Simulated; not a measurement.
in.yaml

```yaml
crystal:
  periodic: [false, false, false]
  atoms:
    - {symbol: N, position_ang: [-0.000015, -0.250733, 1.000239]}
    - {symbol: Si, position_ang: [-0.000065, -0.038456, -0.558024]}
    - {symbol: N, position_ang: [0.000006, -0.137998, -2.188354]}
    - {symbol: H, position_ang: [0.000075, 0.427188, 1.746138]}
basis:
  gaussian: {orbitals: cc-pVDZ}
magnetization: {spin_polarized: false, initial_magnetization: 3}
correlation: {method: ccsd_t, electrons: outside_noble_gas}
scf: {lower_state_search: light}
```

```sh
$ dft run in.yaml --threads 1 --pin off --events-out ev --progress --plain --max-ram 2393MiB
```

Output:

```
501 factors; integrals over basis functions are off by at most 1.0e-3 eV
mean field evaluation 1: about -10831.3045 eV, gradient 3.4e1 eV
mean field evaluation 2: about -10831.3097 eV, gradient 3.4e1 eV
mean field evaluation 4: about -10832.8643 eV, gradient 2.2e1 eV
mean field evaluation 8: about -10835.2523 eV, gradient 5.3e-1 eV
mean field evaluation 16: about -10835.2617 eV, gradient 1.9e-6 eV
mean field evaluation 32: about -10833.4883 eV, gradient 9.9e0 eV
mean field evaluation 64: about -10834.6446 eV, gradient 1.9e-1 eV
mean field evaluation 96: about -10832.9262 eV, gradient 8.1e0 eV
mean field evaluation 128: about -10831.2147 eV, gradient 1.1e0 eV
mean field evaluation 160: about -10832.1619 eV, gradient 5.0e-2 eV
mean field evaluation 192: about -10833.3599 eV, gradient 4.7e-2 eV
mean field evaluation 224: about -10833.4465 eV, gradient 2.6e-3 eV
mean field evaluation 256: about -10831.1697 eV, gradient 3.6e0 eV
mean field evaluation 288: about -10827.5775 eV, gradient 1.4e1 eV
mean field evaluation 320: about -10828.7186 eV, gradient 5.3e0 eV
mean field evaluation 352: about -10834.2406 eV, gradient 1.3e-3 eV
mean field evaluation 384: about -10833.8844 eV, gradient 2.5e0 eV
mean field evaluation 416: about -10830.9769 eV, gradient 1.2e1 eV
mean field evaluation 448: about -10833.5060 eV, gradient 6.1e-1 eV
mean field evaluation 480: about -10833.1525 eV, gradient 2.4e0 eV
mean field evaluation 512: about -10830.9967 eV, gradient 3.8e0 eV
mean field evaluation 544: about -10831.7825 eV, gradient 5.3e0 eV
mean field evaluation 576: about -10834.3549 eV, gradient 4.5e-2 eV
mean field -10835.26170637 eV, -398.1885233048 hartree, gradient 1.9e-6 eV, S^2 3.750000; 13 other end points of the search recorded, 0 dependent functions left out
mean field evaluation 608: about -10835.5618 eV, gradient 2.6e-2 eV
mean field evaluation 640: about -10834.4774 eV, gradient 5.5e0 eV
mean field evaluation 672: about -10835.1899 eV, gradient 3.9e0 eV
determinant -10835.26170637 eV, -398.1885233048 hartree, with singles and doubles -10845.78345689 eV, -398.5751905045 hartree
determinant -10834.64494968 eV, -398.1658579146 hartree, with singles and doubles -10845.44371959 eV, -398.5627053891 hartree
determinant -10834.36166123 eV, -398.1554472563 hartree, with singles and doubles -10845.64843309 eV, -398.5702284716 hartree
determinant -10834.24062319 eV, -398.1509991901 hartree, with singles and doubles -10844.59640654 eV, -398.5315672087 hartree
determinant -10833.50731976 eV, -398.1240507862 hartree, with singles and doubles -10844.10509344 eV, -398.5135117856 hartree
determinant -10833.44649386 eV, -398.1218154755 hartree, with singles and doubles -10844.06055332 eV, -398.5118749664 hartree
determinant -10833.35996970 eV, -398.1186357715 hartree, with singles and doubles -10843.87889357 eV, -398.5051990936 hartree
determinant -10833.05652606 eV, -398.1074844231 hartree, with singles and doubles -10843.66197443 eV, -398.4972274624 hartree
determinant -10832.74790820 eV, -398.0961429259 hartree, with singles and doubles -10843.21362592 eV, -398.4807509586 hartree
determinant -10832.16191048 eV, -398.0746079069 hartree, with singles and doubles -10843.15919425 eV, -398.4787506313 hartree
determinant -10835.26170637 eV, -398.1885233048 hartree, with singles and doubles -10845.82546768 eV, -398.5767343726 hartree
determinant -10834.64494968 eV, -398.1658579146 hartree, with singles and doubles -10845.63530606 eV, -398.5697460621 hartree
determinant -10834.36166123 eV, -398.1554472563 hartree, with singles and doubles -10845.74421941 eV, -398.5737485537 hartree
mean field evaluation 704: about -10835.2617 eV, gradient 1.5e-2 eV
7 core orbitals not correlated: weight in the atoms' cores, before any rotation towards them, 1.000 or more for the frozen orbitals, at most 0.000 for the correlated occupied ones
reference -10835.26170637 eV, -398.1885233048 hartree; 9, 6 occupied and 35, 38 virtual orbitals, 501 factors
second order -9.53599936 eV of doubles, -0.14082445 eV of singles
cycle   1  -10.56375959 eV  change    1.7e-6 eV  update   4.0e-6
perturbative correction -0.50545586 eV, -0.0185751602 hartree
Total energy: -10846.33092181 eV, -398.5953094694 hartree
```

The T1 diagnostic is 0.066.

Ran on 1 thread of Arm Neoverse V2, shared host: 19 s wall, 0.15 GiB peak host memory.
